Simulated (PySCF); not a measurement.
Isomers of C5H8, one conformer each. Computed with core-valence-separated Tamm–Dancoff BHandHLYP/aug-pcX-1 (pcseg-1 on H) in PySCF, non-relativistic, gas phase, PBE0-D3(BJ)/def2-SVP geometry. BHandHLYP without relativity tends to put these K edges a few eV too low, so spacings mean more than positions.

P. `C(=CCC)=C`
Q. `C(C#CC)C`
R. `C1CC12CC2`

Main lines, eV (oscillator strength):
1. C K: 283.0 (0.066), 283.2 (0.056), 283.3 (0.061), 283.4 (0.061), 285.3 (0.008)
2. C K: 283.9 (0.117), 283.9 (0.075), 284.0 (0.042), 286.1 (0.012), 286.2 (0.027)
3. C K: 285.8 (0.038), 286.1 (0.091), 286.3 (0.088), 286.5 (0.054), 287.0 (0.010)
Listed: the first five lines at most of each edge with a tenth or more of its strongest line's intensity; roots within 0.03 eV on the same or equivalent atoms are summed. Only the lowest roots were sought, and the top ones are left out.

Problem. Which spectrum belongs to which isomer?

Solution. 1 = P, 2 = Q, 3 = R.
- P: first C line listed at 283.0 eV, hole on the central carbon of cumulated double bonds.
- Q: first C line listed at 283.9 eV, hole on the alkyne carbon.
- R: first C line listed at 285.8 eV, hole on the three-membered-ring carbon.

Problem. What are the ground-state energies of the isomers at BHandHLYP/aug-pcX-1 (pcseg-1 on H), relative to the lowest?

Solution. P 13.8, Q 0.0, R 58.6 kJ/mol (electronic energies on these geometries, no dispersion or zero-point terms).

Time and hardware: 3 timed runs behind this (inputs of 13 atoms) took 32 to 33 s of wall time each, on one thread (processor not recorded).
